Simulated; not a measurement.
Born–Oppenheimer molecular dynamics of C3H8 + ClH (13 atoms, charge 0, multiplicity 1). It starts from a relaxed structure.

Level of theory: RKS BLYP/def2-SVP.

```yaml
ensemble: NVT, Langevin thermostat
time_step: 0.5 fs
steps_asked: 166
set_temperature: 500 K
friction: 0.001 /fs
seed: 752049
```

Frames 2.5 fs apart, positions in Å, forces in eV/Å.

Velocities at 5.0 fs (Å/ps):

```
Cl -0.36 -1.19 1.34
H -6.99 -16.95 10.14
C -3.08 4.82 -0.66
C 0.11 -5.72 1.95
C 3.37 4.65 -7.75
H -6.84 -3.17 -0.24
H -9.45 5.03 27.92
H -23.81 30.80 -14.97
H 4.40 -22.75 14.51
H -4.09 13.92 -3.90
H 30.35 32.51 10.57
H -1.34 -12.19 2.89
H 23.75 -0.64 -32.44
```

```xyz
13
Properties=species:S:1:pos:R:3:forces:R:3 time_fs=5.0 energy_less_start_eV=0.270 T=312
Cl 0.120 1.215 -3.270 0.04 0.36 -0.13
H -0.026 -0.006 -2.887 -0.04 -0.35 0.12
C 1.267 0.020 0.536 1.27 -0.70 -0.91
C -0.064 -0.746 0.660 -0.65 0.26 0.60
C -1.246 0.265 0.484 -0.51 -0.35 0.44
H 1.375 0.810 1.321 0.15 -0.52 0.03
H 1.382 0.599 -0.440 -0.43 -0.57 0.56
H 2.146 -0.730 0.511 -0.72 1.03 0.44
H -0.134 -1.664 0.025 0.05 0.53 -0.57
H -0.187 -1.258 1.662 0.34 0.65 -0.17
H -2.246 -0.251 0.729 0.87 0.72 -0.50
H -1.249 0.755 -0.534 -0.17 -0.49 0.49
H -1.107 1.112 1.226 -0.19 -0.57 -0.41
13
Properties=species:S:1:pos:R:3:forces:R:3 time_fs=7.5 energy_less_start_eV=0.364 T=258
Cl 0.119 1.212 -3.266 -0.11 -0.87 0.27
H -0.045 -0.049 -2.863 0.12 0.88 -0.27
C 1.261 0.030 0.534 -1.02 -0.44 0.53
C -0.065 -0.761 0.666 -0.48 0.98 -0.55
C -1.237 0.275 0.466 1.57 -1.00 0.18
H 1.361 0.788 1.324 0.17 -0.10 0.50
H 1.351 0.605 -0.366 -0.38 0.56 -1.35
H 2.085 -0.637 0.488 1.53 -0.92 0.43
H -0.122 -1.697 0.043 0.02 0.70 -0.42
H -0.189 -1.207 1.655 0.22 0.07 0.79
H -2.166 -0.161 0.745 -1.57 -0.52 0.12
H -1.256 0.717 -0.523 -0.14 0.04 -0.86
H -1.051 1.104 1.139 0.07 0.64 0.63
13
Properties=species:S:1:pos:R:3:forces:R:3 time_fs=10.0 energy_less_start_eV=0.308 T=292
Cl 0.117 1.209 -3.262 -0.10 -0.72 0.22
H -0.059 -0.042 -2.852 0.11 0.73 -0.24
C 1.251 0.039 0.534 -0.85 -0.47 0.37
C -0.069 -0.770 0.669 -0.20 1.34 -0.43
C -1.223 0.280 0.448 1.29 -0.98 0.15
H 1.359 0.759 1.351 0.07 0.13 0.51
H 1.305 0.637 -0.360 -0.29 0.49 -1.10
H 2.107 -0.590 0.489 1.38 -0.96 0.24
H -0.105 -1.692 0.035 -0.07 0.48 -0.21
H -0.177 -1.147 1.691 0.11 -0.20 0.54
H -2.167 -0.098 0.765 -1.45 -0.52 0.20
H -1.271 0.678 -0.560 -0.07 0.02 -0.82
H -0.994 1.131 1.080 0.08 0.67 0.56
13
Properties=species:S:1:pos:R:3:forces:R:3 time_fs=12.5 energy_less_start_eV=0.295 T=309
Cl 0.117 1.204 -3.258 0.08 0.54 -0.21
H -0.063 0.001 -2.854 -0.07 -0.53 0.17
C 1.237 0.046 0.535 1.55 -0.53 -0.75
C -0.075 -0.772 0.672 0.08 1.49 0.85
C -1.203 0.280 0.431 -1.15 -0.04 0.27
H 1.360 0.736 1.401 -0.07 -0.03 -0.15
H 1.244 0.689 -0.414 0.00 -0.66 0.82
H 2.201 -0.598 0.509 -1.12 0.62 0.01
H -0.089 -1.659 0.015 -0.19 -0.07 -0.12
H -0.161 -1.093 1.753 0.06 -0.22 -0.70
H -2.245 -0.061 0.789 1.05 0.27 -0.48
H -1.289 0.636 -0.641 0.12 -0.37 0.65
H -0.935 1.193 1.044 -0.34 -0.48 -0.36
13
Properties=species:S:1:pos:R:3:forces:R:3 time_fs=15.0 energy_less_start_eV=0.546 T=167
Cl 0.117 1.200 -3.254 0.17 1.05 -0.41
H -0.074 0.019 -2.844 -0.16 -1.04 0.35
C 1.231 0.051 0.533 1.94 -0.29 -0.57
C -0.081 -0.768 0.678 0.39 1.50 1.08
C -1.187 0.280 0.415 -1.93 0.55 0.10
H 1.353 0.709 1.441 -0.13 -0.04 -0.66
H 1.187 0.701 -0.434 0.32 -0.81 1.30
H 2.235 -0.582 0.527 -1.68 0.82 -0.21
H -0.086 -1.623 -0.013 -0.24 -0.39 0.06
H -0.141 -1.047 1.783 -0.09 -0.45 -1.06
H -2.271 -0.013 0.786 1.69 0.28 -0.56
H -1.296 0.577 -0.695 0.25 -0.34 1.20
H -0.894 1.230 0.994 -0.53 -0.84 -0.64
13
Properties=species:S:1:pos:R:3:forces:R:3 time_fs=17.5 energy_less_start_eV=0.320 T=312
Cl 0.118 1.197 -3.251 -0.03 -0.18 0.02
H -0.096 -0.015 -2.815 0.05 0.19 -0.08
C 1.233 0.052 0.529 0.28 -0.36 0.64
C -0.084 -0.758 0.689 0.57 1.10 -0.42
C -1.181 0.284 0.397 -0.66 0.06 0.08
H 1.343 0.674 1.447 -0.11 0.40 -0.40
H 1.152 0.666 -0.383 0.41 0.23 -0.05
H 2.178 -0.525 0.537 -0.06 -0.35 -0.36
H -0.099 -1.608 -0.032 -0.19 -0.12 0.50
H -0.121 -1.027 1.756 -0.28 -0.80 0.02
H -2.204 0.049 0.754 0.03 -0.30 0.11
H -1.291 0.503 -0.686 0.21 0.06 0.08
H -0.884 1.225 0.910 -0.21 0.08 -0.14
13
Properties=species:S:1:pos:R:3:forces:R:3 time_fs=20.0 energy_less_start_eV=0.593 T=159
Cl 0.119 1.194 -3.248 -0.18 -0.91 0.30
H -0.122 -0.039 -2.793 0.19 0.91 -0.35
C 1.237 0.050 0.528 -1.69 -0.28 1.59
C -0.082 -0.742 0.699 0.46 0.54 -1.30
C -1.176 0.290 0.381 1.23 -0.63 -0.06
H 1.328 0.657 1.433 0.03 0.79 0.16
H 1.133 0.645 -0.334 0.30 1.26 -1.54
H 2.127 -0.491 0.522 2.02 -1.67 -0.36
H -0.129 -1.601 -0.026 -0.05 0.09 0.57
H -0.114 -1.056 1.731 -0.35 -0.77 0.78
H -2.139 0.093 0.733 -2.24 -0.85 0.97
H -1.274 0.430 -0.678 0.05 0.28 -1.22
H -0.889 1.229 0.809 0.25 1.23 0.45
13
Properties=species:S:1:pos:R:3:forces:R:3 time_fs=22.5 energy_less_start_eV=0.256 T=355
Cl 0.119 1.190 -3.246 -0.08 -0.38 0.10
H -0.138 -0.016 -2.790 0.10 0.39 -0.17
C 1.234 0.046 0.534 0.37 -0.22 0.13
C -0.078 -0.724 0.703 0.15 -0.24 0.14
C -1.168 0.292 0.365 -0.70 0.19 0.12
H 1.322 0.685 1.427 0.22 0.43 0.02
H 1.133 0.684 -0.362 0.43 0.10 -0.10
H 2.172 -0.544 0.482 -0.11 -0.19 -0.11
H -0.163 -1.589 0.012 0.11 -0.12 0.06
H -0.127 -1.130 1.744 -0.24 0.08 -0.23
H -2.183 0.090 0.754 -0.06 -0.25 0.09
H -1.254 0.376 -0.732 -0.06 0.14 -0.14
H -0.880 1.298 0.727 -0.11 0.06 0.10
13
Properties=species:S:1:pos:R:3:forces:R:3 time_fs=25.0 energy_less_start_eV=0.571 T=183
Cl 0.120 1.185 -3.244 0.20 0.86 -0.40
H -0.153 0.030 -2.792 -0.17 -0.85 0.31
C 1.234 0.042 0.541 1.92 0.32 -1.06
C -0.074 -0.707 0.708 -0.20 -0.78 1.00
C -1.162 0.295 0.348 -2.08 1.00 -0.14
H 1.335 0.731 1.423 0.29 -0.22 -0.39
H 1.156 0.735 -0.402 0.40 -1.08 1.24
H 2.214 -0.611 0.439 -1.56 0.97 0.25
H -0.190 -1.583 0.053 0.24 -0.25 -0.44
H -0.153 -1.200 1.745 -0.05 0.86 -0.72
H -2.237 0.070 0.784 1.66 0.28 -0.72
H -1.239 0.330 -0.799 -0.15 0.10 1.20
H -0.872 1.372 0.654 -0.49 -1.22 -0.14
13
Properties=species:S:1:pos:R:3:forces:R:3 time_fs=27.5 energy_less_start_eV=0.463 T=246
Cl 0.121 1.182 -3.242 0.20 0.78 -0.38
H -0.177 0.035 -2.778 -0.17 -0.76 0.29
C 1.246 0.039 0.546 1.37 0.61 -0.84
C -0.072 -0.695 0.718 -0.39 -0.85 0.12
C -1.166 0.302 0.332 -1.45 0.51 -0.29
H 1.367 0.762 1.402 0.28 -0.48 -0.27
H 1.201 0.736 -0.378 0.11 -0.98 0.85
H 2.173 -0.622 0.411 -0.81 0.62 0.39
H -0.203 -1.591 0.069 0.38 0.14 -0.41
H -0.180 -1.227 1.708 0.04 0.91 0.00
H -2.205 0.066 0.774 1.06 0.30 -0.56
H -1.232 0.290 -0.808 -0.26 0.13 0.97
H -0.886 1.382 0.574 -0.36 -0.91 0.12
13
Properties=species:S:1:pos:R:3:forces:R:3 time_fs=30.0 energy_less_start_eV=0.493 T=233
Cl 0.121 1.179 -3.241 -0.12 -0.44 0.13
H -0.205 0.002 -2.747 0.15 0.45 -0.21
C 1.265 0.038 0.549 -0.85 0.39 0.74
C -0.072 -0.687 0.728 -0.22 -0.23 -1.47
C -1.177 0.313 0.315 1.01 -0.83 -0.08
H 1.425 0.765 1.367 0.23 -0.23 0.38
H 1.252 0.688 -0.312 -0.22 0.38 -1.11
H 2.094 -0.605 0.404 1.49 -1.05 0.19
H -0.193 -1.595 0.060 0.42 0.56 -0.11
H -0.199 -1.206 1.673 -0.04 0.37 1.18
H -2.120 0.079 0.735 -1.69 -0.28 0.64
H -1.239 0.257 -0.764 -0.36 0.06 -0.87
H -0.921 1.345 0.504 0.19 0.85 0.59
13
Properties=species:S:1:pos:R:3:forces:R:3 time_fs=32.5 energy_less_start_eV=0.496 T=235
Cl 0.122 1.176 -3.239 -0.24 -0.82 0.31
H -0.228 -0.007 -2.731 0.27 0.83 -0.38
C 1.281 0.040 0.554 -0.74 -0.53 0.93
C -0.074 -0.679 0.732 0.06 0.33 -1.40
C -1.184 0.319 0.298 1.09 -1.17 0.49
H 1.500 0.758 1.350 0.11 0.01 0.71
H 1.290 0.660 -0.308 -0.27 0.77 -1.65
H 2.091 -0.640 0.412 1.25 -0.91 0.20
H -0.160 -1.569 0.043 0.28 0.40 0.10
H -0.213 -1.163 1.698 -0.03 0.26 0.91
H -2.119 0.075 0.727 -1.73 -0.27 0.70
H -1.262 0.228 -0.760 -0.36 0.03 -1.51
H -0.949 1.354 0.465 0.30 1.07 0.59
```

Of the whole run (83 fs, mean temperature of the second half 269 K): The mean temperature of the second half is 46 % below the set value. A run of 0.083 ps of so small a system gives no equilibrium averages.

Time of the run: 7.8 min on 2 threads of Arm Neoverse N1, with other jobs on the host, peak memory 0.14 GiB.
